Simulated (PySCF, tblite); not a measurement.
# CH3N: deprotonation, part 2 of 3

tblite 0.8.0 and PySCF 2.14.0. Atoms count from 0. Earlier steps stand in the parts before.

## 13. Optimising the geometry with GFN2-xTB

This step treats CH₂N−, `[CH-]=N`.

Job settings and geometry (Å):

```
{"job": {"kind": "relax", "xc": "GFN2-xTB", "basis": "xTB"}, "charge": -1, "multiplicity": 1}
C     -0.369000    -0.033300    -0.016600
N      0.765700    -0.518500    -0.066800
H     -0.589500     1.045600     0.074600
H      1.490900     0.217300    -0.003700
```

Output:

```text
step      E/eV     max force
  0    -166.14216    5.500
  1    -166.42958    2.365
  2    -166.53634    0.873
  3    -166.55014    0.147
  4    -166.55092    0.144
  5    -166.55213    0.122
  6    -166.55312    0.110
  7    -166.55369    0.061
  8    -166.55383    0.028
  9    -166.55387    0.020
 10    -166.55390    0.021
 11    -166.55392    0.012
 12    -166.55392    0.003
```

The steps of the relaxation:

```tsv
step	energy from step 0 (eV)	largest force (eV/Å)
0	0.0000	5.5000
1	-0.2874	2.3653
2	-0.3942	0.8729
3	-0.4080	0.1474
4	-0.4088	0.1440
5	-0.4100	0.1222
6	-0.4110	0.1103
7	-0.4115	0.0606
8	-0.4117	0.0277
9	-0.4117	0.0200
10	-0.4117	0.0210
11	-0.4118	0.0122
12	-0.4118	0.0033
```

Distances of close pairs at the start and the end, largest changes first:

```tsv
bond	before (Å)	after (Å)	change (Å)
C0–H2	1.105	1.245	+0.140
C0–N1	1.235	1.276	+0.041
N1–H3	1.035	1.063	+0.028
```

The end geometry stands in the next job.

## 14. Infrared spectrum with GFN2-xTB

Job settings and geometry (Å):

```
{"job": {"kind": "ir", "xc": "GFN2-xTB", "basis": "xTB"}, "charge": -1, "multiplicity": 1}
C     -0.444534    -0.117649    -0.025031
N      0.774168    -0.494522    -0.062893
H     -0.598711     1.113012     0.081252
H      1.567237     0.210340    -0.005766
```

Output:

```text
mode    cm-1     km/mol
  1    1038.3     57.74
  2    1096.2    292.66
  3    1260.6   1146.40
  4    1461.2    654.41
  5    1569.1    195.63
  6    2582.4    724.47
ZPE 53.879  H(298)-E 64.004  G(298)-E -2.984 kJ/mol  S 224.68 J/(mol K)
```

Which atoms move in the most intense modes:

```tsv
cm⁻¹	km/mol	atoms
1038	57.7	H3 48 %, H2 31 %, N1 11 %
1096	292.7	H3 50 %, H2 36 %
1261	1146.4	H2 68 %, C0 19 %, N1 10 %
1461	654.4	H2 44 %, H3 35 %, C0 14 %
1569	195.6	N1 38 %, C0 36 %, H2 24 %
2582	724.5	H3 90 %
```

## 15. Optimising the geometry at PBE0-D3(BJ)/ma-def2-SVP

This step treats CH₂N−, `[CH-]=N`.

Job settings and geometry (Å):

```
{"job": {"xc": "PBE0", "basis": "ma-def2-SVP", "d3": "d3bj", "grid": 1, "kind": "geom"}, "charge": -1, "multiplicity": 1}
C     -0.444534    -0.117649    -0.025031
N      0.774168    -0.494522    -0.062893
H     -0.598711     1.113012     0.081252
H      1.567237     0.210340    -0.005766
```

Output:

```text
step   0  E = -93.78374709  max force = 0.032608
step   1  E = -93.78522720  max force = 0.036181
step   2  E = -93.78749905  max force = 0.009041
step   3  E = -93.78760826  max force = 0.008835
step   4  E = -93.78810770  max force = 0.001253
step   5  E = -93.78811072  max force = 0.000397
optimisation converged
```

Run time: 2.2 s. Hardware: 1 thread of Arm Neoverse V1, shared host.

Step by step:

```tsv
step	energy from step 0 (eV)	largest force component (eV/Å)
0	0.0000	1.6768
1	-0.0403	1.8605
2	-0.1021	0.4649
3	-0.1051	0.4543
4	-0.1187	0.0644
5	-0.1187	0.0204
```

Close pairs (by a distance rule), those that changed most:

```tsv
bond	before (Å)	after (Å)	change (Å)
C0–H2	1.245	1.159	-0.086
C0–N1	1.276	1.305	+0.029
N1–H3	1.063	1.041	-0.022
```

The final coordinates are the input of the step that follows.

```tsv
at the end point	value
point group (found at 0.08 Å tolerance)	Cs
rotational constants (GHz, main isotopes)	260.2, 37.978, 33.141
```

## 16. Harmonic vibrations (CH2N−, [CH-]=N, multiplicity 1): PBE0-D3(BJ)/ma-def2-SVP

Job settings and geometry (Å):

```
{"job": {"xc": "PBE0", "basis": "ma-def2-SVP", "d3": "d3bj", "grid": 2, "kind": "hessian"}, "charge": -1, "multiplicity": 1}
C     -0.437223    -0.004286    -0.262039
N      0.805224    -0.384977    -0.379170
H     -0.533165     0.905945     0.448339
H      1.464666     0.193899     0.180553
```

Output:

```text
coarse grid: 3392 points
cycle   1  E = -93.7114889953  dE =  2.034e-02  |g| = 4.325e-01  |ddm| = 2.099e+00
cycle   2  E = -93.6326372734  dE =  7.885e-02  |g| = 7.157e-01  |ddm| = 2.090e+00
cycle   3  E = -93.7774754668  dE = -1.448e-01  |g| = 5.744e-02  |ddm| = 1.144e+00
cycle   4  E = -93.7777540433  dE = -2.786e-04  |g| = 4.871e-02  |ddm| = 1.266e-01
cycle   5  E = -93.7783263990  dE = -5.724e-04  |g| = 5.225e-03  |ddm| = 7.016e-02
cycle   6  E = -93.7783343033  dE = -7.904e-06  |g| = 6.529e-04  |ddm| = 9.203e-03
final grid: 32944 points
cycle   7  E = -93.7881130260  dE = -4.065e-06  |g| = 4.034e-03  |ddm| = 1.828e-02
cycle   8  E = -93.7881073568  dE =  5.669e-06  |g| = 6.314e-03  |ddm| = 1.211e-02
cycle   9  E = -93.7881172513  dE = -9.894e-06  |g| = 7.511e-04  |ddm| = 6.985e-03
cycle  10  E = -93.7881174027  dE = -1.514e-07  |g| = 1.617e-04  |ddm| = 1.557e-03
cycle  11  E = -93.7881174088  dE = -6.056e-09  |g| = 2.995e-05  |ddm| = 3.164e-04
cycle  12  E = -93.7881174090  dE = -2.545e-10  |g| = 3.779e-06  |ddm| = 1.753e-04
cycle  13  E = -93.7881174090  dE = -7.162e-12  |g| = 5.041e-07  |ddm| = 4.755e-05
converged SCF energy = -93.7881174090

mode    cm-1
  1    1107.2
  2    1139.0
  3    1345.9
  4    1525.4
  5    2350.1
  6    3117.5
ZPE 63.313  H(298)-E 73.385  G(298)-E 6.478 kJ/mol  S 224.41 J/(mol K)
```

Run time: 5.4 s. Hardware: 1 thread of Arm Neoverse V1, shared host; peak memory 0.59 GiB.

Zero-point energy 63.31 kJ/mol (xTB gave 53.88).

## 17. Single point (CH₂N−, [CH-]=N, multiplicity 1): wB97X-D3(BJ)/ma-def2-TZVP

Geometry: PBE0-D3(BJ)/ma-def2-SVP.

Job settings and geometry (Å):

```
{"job": {"kind": "sp", "xc": "wB97X", "basis": "ma-def2-TZVP", "d3": "d3bj", "grid": 2}, "charge": -1, "multiplicity": 1}
C     -0.437223    -0.004286    -0.262039
N      0.805224    -0.384977    -0.379170
H     -0.533165     0.905945     0.448339
H      1.464666     0.193899     0.180553
```

Output:

```text
coarse grid: 3392 points
cycle   1  E = -93.9881549249  dE = -4.693e-02  |g| = 4.199e-01  |ddm| = 1.544e+00
cycle   2  E = -94.0069690585  dE = -1.881e-02  |g| = 4.412e-01  |ddm| = 1.160e+00
cycle   3  E = -94.0485276630  dE = -4.156e-02  |g| = 5.063e-02  |ddm| = 3.872e-01
cycle   4  E = -94.0491314444  dE = -6.038e-04  |g| = 3.061e-02  |ddm| = 7.560e-02
cycle   5  E = -94.0494163842  dE = -2.849e-04  |g| = 7.312e-03  |ddm| = 5.222e-02
cycle   6  E = -94.0494633006  dE = -4.692e-05  |g| = 2.014e-03  |ddm| = 3.301e-02
cycle   7  E = -94.0494729651  dE = -9.665e-06  |g| = 7.542e-04  |ddm| = 2.273e-02
final grid: 32944 points
cycle   8  E = -94.0422924848  dE = -1.440e-05  |g| = 1.550e-03  |ddm| = 1.468e-02
cycle   9  E = -94.0422933162  dE = -8.313e-07  |g| = 1.382e-03  |ddm| = 6.589e-03
cycle  10  E = -94.0422937878  dE = -4.716e-07  |g| = 3.232e-04  |ddm| = 2.747e-03
cycle  11  E = -94.0422939550  dE = -1.672e-07  |g| = 2.074e-04  |ddm| = 4.265e-03
cycle  12  E = -94.0422940074  dE = -5.242e-08  |g| = 8.300e-05  |ddm| = 2.372e-03
cycle  13  E = -94.0422940345  dE = -2.710e-08  |g| = 3.086e-05  |ddm| = 2.914e-03
cycle  14  E = -94.0422940375  dE = -2.997e-09  |g| = 1.141e-05  |ddm| = 1.115e-03
converged SCF energy = -94.0422940375
```

Wall time 0.87 s (1 thread of Arm Neoverse V1, shared host).

## 18. Single point (CH2N radical): wB97X-D3(BJ)/ma-def2-TZVP

Geometry: PBE0-D3(BJ)/ma-def2-SVP, that of another charge or spin state.

Job settings and geometry (Å):

```
{"job": {"kind": "sp", "xc": "wB97X", "basis": "ma-def2-TZVP", "d3": "d3bj", "grid": 2}, "charge": 0, "multiplicity": 2}
C     -0.437223    -0.004286    -0.262039
N      0.805224    -0.384977    -0.379170
H     -0.533165     0.905945     0.448339
H      1.464666     0.193899     0.180553
```

Output:

```text
final grid: 32944 points
cycle   1  E = -93.9902184240  dE = -3.382e-02  |g| = 1.779e-01  |ddm| = 4.873e-01
cycle   2  E = -93.9955887236  dE = -5.370e-03  |g| = 1.460e-01  |ddm| = 1.853e-01
cycle   3  E = -94.0050923212  dE = -9.504e-03  |g| = 4.355e-02  |ddm| = 9.483e-02
cycle   4  E = -94.0059363469  dE = -8.440e-04  |g| = 7.789e-03  |ddm| = 2.480e-02
cycle   5  E = -94.0060786676  dE = -1.423e-04  |g| = 3.551e-03  |ddm| = 1.819e-02
cycle   6  E = -94.0061341352  dE = -5.547e-05  |g| = 2.271e-03  |ddm| = 9.495e-03
cycle   7  E = -94.0061690032  dE = -3.487e-05  |g| = 8.575e-04  |ddm| = 1.086e-02
cycle   8  E = -94.0061737354  dE = -4.732e-06  |g| = 3.688e-04  |ddm| = 4.086e-03
cycle   9  E = -94.0061744355  dE = -7.001e-07  |g| = 1.983e-04  |ddm| = 1.245e-03
cycle  10  E = -94.0061746301  dE = -1.945e-07  |g| = 9.609e-05  |ddm| = 5.842e-04
cycle  11  E = -94.0061746817  dE = -5.164e-08  |g| = 2.559e-05  |ddm| = 4.123e-04
cycle  12  E = -94.0061746832  dE = -1.498e-09  |g| = 1.601e-05  |ddm| = 7.452e-05
converged SCF energy = -94.0061746832
```

Wall time 1.8 s (1 thread of Arm Neoverse V1, shared host).

## 19. Deprotonation: wB97X-D3(BJ)/ma-def2-TZVP

This step combines the energies above: geometries from PBE0-D3(BJ)/ma-def2-SVP, zero-point and thermal terms from PBE0-D3(BJ)/ma-def2-SVP.

Job settings and geometry (Å):

```
{"job": {"kind": "ac", "geom": {"xc": "PBE0", "basis": "ma-def2-SVP", "d3": "d3bj", "grid": 1}, "hess": 1, "level": {"xc": "wB97X", "basis": "ma-def2-TZVP", "d3": "d3bj"}}, "charge": 0, "multiplicity": 1}
C     -0.385218    -0.027134    -0.011311
N      0.776471    -0.527125    -0.043774
H     -1.258035    -0.696568    -0.067911
H     -0.606978     1.053250     0.071426
H      1.493417     0.202645     0.016929
```

Output (the driver's rows laid out field by field):

```text
deprotonation site by site, wB97X-D3(BJ)/ma-def2-TZVP // PBE0-D3(BJ)/ma-def2-SVP

row 1
  formula                 CH2N
  charge                  -1
  multiplicity            1
  smiles                  C=[N-]
  kept                    yes
  pieces                  1
  point_group             C2v
  atom                    1
  element                 N
  electronic              1675.35
  enthalpy                1636.96
  free_energy             1607.12
  vertical_detachment_ev  0.567
  share_gas               1.0

row 2
  formula                 CH2N
  charge                  -1
  multiplicity            1
  smiles                  [CH-]=N
  kept                    yes
  pieces                  1
  point_group             Cs
  atom                    0
  element                 C
  electronic              1734.31
  enthalpy                1698.36
  free_energy             1666.7
  vertical_detachment_ev  0.983
  share_gas               3.648e-11
```

It took 31 s on 1 thread of Arm Neoverse V1, shared host.

Energy needed to remove a proton (kJ/mol, gas phase, 298 K for the thermal columns):

```tsv
site	product	electronic	enthalpy	free energy
N1	C=[N-]	1675.3	1637.0	1607.1
C0	[CH-]=N	1734.3	1698.4	1666.7
```

## 20. Single point (CH3N): wavefunction

Geometry: PBE0-D3(BJ)/ma-def2-SVP.

Job settings and geometry (Å):

```
{"job": {"kind": "sp", "xc": "CCSD(T)", "basis": "jun-cc-pV(T+d)Z", "grid": 2}, "charge": 0, "multiplicity": 1}
C     -0.385218    -0.027134    -0.011311
N      0.776471    -0.527125    -0.043774
H     -1.258035    -0.696568    -0.067911
H     -0.606978     1.053250     0.071426
H      1.493417     0.202645     0.016929
```

Level: wavefunction single point, frozen core, gas phase.

Output:

```text
final grid: 38320 points
cycle   1  E = -94.0312670201  dE =  9.881e-02  |g| = 3.519e-01  |ddm| = 1.355e+00
cycle   2  E = -94.0593409010  dE = -2.807e-02  |g| = 2.062e-01  |ddm| = 2.869e-01
cycle   3  E = -94.0678515727  dE = -8.511e-03  |g| = 4.398e-02  |ddm| = 1.176e-01
cycle   4  E = -94.0685995491  dE = -7.480e-04  |g| = 1.441e-02  |ddm| = 4.017e-02
cycle   5  E = -94.0686921785  dE = -9.263e-05  |g| = 5.125e-03  |ddm| = 1.465e-02
cycle   6  E = -94.0687121926  dE = -2.001e-05  |g| = 2.336e-03  |ddm| = 6.824e-03
cycle   7  E = -94.0687161309  dE = -3.938e-06  |g| = 5.366e-04  |ddm| = 3.861e-03
cycle   8  E = -94.0687163264  dE = -1.955e-07  |g| = 8.099e-05  |ddm| = 9.528e-04
cycle   9  E = -94.0687163322  dE = -5.721e-09  |g| = 1.612e-05  |ddm| = 1.833e-04
converged SCF energy = -94.0687163322
E(HF, exact integrals) = -94.0687462839
E(MP2) = -94.4421502876
E(CCSD) = -94.4590696889
E(CCSD(T)) = -94.4761148987
T1 diagnostic = 0.0123
```

Run time: 41 s. Hardware: 1 thread of Arm Neoverse V1, shared host; peak memory 1.9 GiB.

## 21. Single point (CH2N−, C=[N-], multiplicity 1): wavefunction

Geometry: PBE0-D3(BJ)/ma-def2-SVP.

Job settings and geometry (Å):

```
{"job": {"kind": "sp", "xc": "CCSD(T)", "basis": "jun-cc-pV(T+d)Z", "grid": 2}, "charge": -1, "multiplicity": 1}
C     -0.335865    -0.057671    -0.026173
N      0.824781    -0.503297    -0.057501
H     -1.304705    -0.685397     0.037518
H     -0.637240     1.058423    -0.052076
```

Method: wavefunction single point, frozen core, gas phase.

Output:

```text
final grid: 32944 points
cycle   1  E = -93.3282214785  dE =  6.273e-03  |g| = 5.527e-01  |ddm| = 1.377e+00
cycle   2  E = -93.3603094510  dE = -3.209e-02  |g| = 5.210e-01  |ddm| = 9.405e-01
cycle   3  E = -93.4199124331  dE = -5.960e-02  |g| = 4.708e-02  |ddm| = 4.170e-01
cycle   4  E = -93.4216739116  dE = -1.761e-03  |g| = 1.861e-02  |ddm| = 7.838e-02
cycle   5  E = -93.4220426380  dE = -3.687e-04  |g| = 8.108e-03  |ddm| = 3.496e-02
cycle   6  E = -93.4221210340  dE = -7.840e-05  |g| = 3.365e-03  |ddm| = 2.418e-02
cycle   7  E = -93.4221306095  dE = -9.575e-06  |g| = 6.489e-04  |ddm| = 9.903e-03
cycle   8  E = -93.4221310778  dE = -4.683e-07  |g| = 1.911e-04  |ddm| = 3.232e-03
cycle   9  E = -93.4221311083  dE = -3.046e-08  |g| = 4.351e-05  |ddm| = 7.996e-04
cycle  10  E = -93.4221311099  dE = -1.578e-09  |g| = 7.473e-06  |ddm| = 1.981e-04
converged SCF energy = -93.4221311099
E(HF, exact integrals) = -93.4221654373
E(MP2) = -93.8079291179
E(CCSD) = -93.8183197959
E(CCSD(T)) = -93.8386370967
T1 diagnostic = 0.0204
```

It took 26 s on 1 thread of Arm Neoverse V1, shared host; peak memory 1.1 GiB.

## 22. Single point (CH₂N−, [CH-]=N, multiplicity 1): wavefunction

Geometry: PBE0-D3(BJ)/ma-def2-SVP.

Job settings and geometry (Å):

```
{"job": {"kind": "sp", "xc": "CCSD(T)", "basis": "jun-cc-pV(T+d)Z", "grid": 2}, "charge": -1, "multiplicity": 1}
C     -0.437223    -0.004286    -0.262039
N      0.805224    -0.384977    -0.379170
H     -0.533165     0.905945     0.448339
H      1.464666     0.193899     0.180553
```

With the program's defaults for keys left out, this is: wavefunction single point, frozen core, gas phase.

Output:

```text
final grid: 32944 points
cycle   1  E = -93.3649517370  dE = -5.905e-02  |g| = 3.264e-01  |ddm| = 1.629e+00
cycle   2  E = -93.3929216243  dE = -2.797e-02  |g| = 1.915e-01  |ddm| = 7.144e-01
cycle   3  E = -93.4008995202  dE = -7.978e-03  |g| = 4.142e-02  |ddm| = 1.937e-01
cycle   4  E = -93.4016291811  dE = -7.297e-04  |g| = 1.367e-02  |ddm| = 7.524e-02
cycle   5  E = -93.4017311309  dE = -1.019e-04  |g| = 4.936e-03  |ddm| = 2.920e-02
cycle   6  E = -93.4017535363  dE = -2.241e-05  |g| = 1.635e-03  |ddm| = 1.684e-02
cycle   7  E = -93.4017583650  dE = -4.829e-06  |g| = 5.490e-04  |ddm| = 1.116e-02
cycle   8  E = -93.4017589786  dE = -6.136e-07  |g| = 1.554e-04  |ddm| = 5.896e-03
cycle   9  E = -93.4017590286  dE = -5.005e-08  |g| = 4.028e-05  |ddm| = 2.822e-03
cycle  10  E = -93.4017590318  dE = -3.128e-09  |g| = 1.392e-05  |ddm| = 1.018e-03
converged SCF energy = -93.4017590318
E(HF, exact integrals) = -93.4017927126
E(MP2) = -93.7852364593
E(CCSD) = -93.7979371898
E(CCSD(T)) = -93.8179837752
T1 diagnostic = 0.0183
```

Run time: 25 s. Hardware: 1 thread of Arm Neoverse V1, shared host; peak memory 1.1 GiB.

[end of part 2 of 3]
